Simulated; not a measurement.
# AlH₃F (doublet): trial inputs and their diagnosis at distance Al1–H4 along a hydrogen transfer = 2.198 Å

2 inputs are run for AlH₃F (doublet) as typed; the log has to tell whether the result can be used and what must change.

The runs use an electronic-structure code, Gaussian basis; the settings change from run to run.

### Step 1. The geometry

The geometry derives from fragments relaxed apart (PBE0/def2-TZVP) and kept rigid, so it is no stationary point. A hydrogen atom is moved between rigid fragments.

5 atoms, charge 0, spin multiplicity 2.

Atoms are counted from 1 here; the program's logs count them from 0.

Bond lengths: Al1–H2 1.586 Å, Al1–H3 1.586 Å, H4–F5 1.002 Å. Angles: H2–Al1–H3 120.0°.

### Step 2. Attempt 1

Input file in.yaml:

```yaml
crystal:
  periodic: [false, false, false]
  atoms:
    - {symbol: Al, position_ang: [-1.253208, 0.000000, 0.000000]}
    - {symbol: H, position_ang: [-2.046132, 1.373384, 0.000000]}
    - {symbol: H, position_ang: [-2.046132, -1.373384, 0.000000]}
    - {symbol: H, position_ang: [0.944792, 0.000000, 0.000000]}
    - {symbol: F, position_ang: [1.946792, 0.000000, 0.000000]}
basis:
  gaussian: {orbitals: cc-pVDZ}
magnetization: {spin_polarized: false, initial_magnetization: 1}
hamiltonian: {xc: pbe}
correlation: {method: fic_mrcisd_q, electrons: all, active_space: {window: {electrons: 3, orbitals: 3}}}
```

Started as:

```sh
dft run in.yaml --threads 1 --pin off --events-out ev --progress --plain --max-ram 2393MiB
```

Output:

```text
Error: invalid value for `correlation.active_space`: it starts from restricted Hartree–Fock orbitals; set hamiltonian.xc: hf without magnetization.spin_polarized
```

Wall time 0.03 s (1 thread of Arm Neoverse V1, shared host).

Diagnosis: The run was refused. An active space is asked on a functional's orbitals. Cure: start from Hartree-Fock.

### Step 3. Attempt 2

Input file in.yaml:

```yaml
crystal:
  periodic: [false, false, false]
  atoms:
    - {symbol: Al, position_ang: [-1.253208, 0.000000, 0.000000]}
    - {symbol: H, position_ang: [-2.046132, 1.373384, 0.000000]}
    - {symbol: H, position_ang: [-2.046132, -1.373384, 0.000000]}
    - {symbol: H, position_ang: [0.944792, 0.000000, 0.000000]}
    - {symbol: F, position_ang: [1.946792, 0.000000, 0.000000]}
basis:
  gaussian: {orbitals: 6-31G}
magnetization: {spin_polarized: false, initial_magnetization: 1}
correlation: {method: sc_nevpt2, electrons: valence, active_space: {window: {electrons: 3, orbitals: 3}, states: [{multiplicity: 2, weights: [1, 1]}], root: 5}}
scf: {lower_state_search: off}
```

Launched as before.

Output:

```text
Error: the active space averages no state 5, counted from zero
```

Wall time 0.03 s (1 thread of Arm Neoverse V1, shared host).

**Diagnosis.** The run was refused. The root asked for lies beyond the states averaged. Fix: average more states or name a lower root.

### Step 4. Summary

```tsv
attempt	level	ended	cause	time
1	MRCISD+Q(3,3)/cc-pVDZ	refused	an active space is asked on a functional's orbitals	0.03 s
2	NEVPT2(3,3)/6-31G	refused	the root asked for lies beyond the states averaged	0.03 s
```

2 refused.
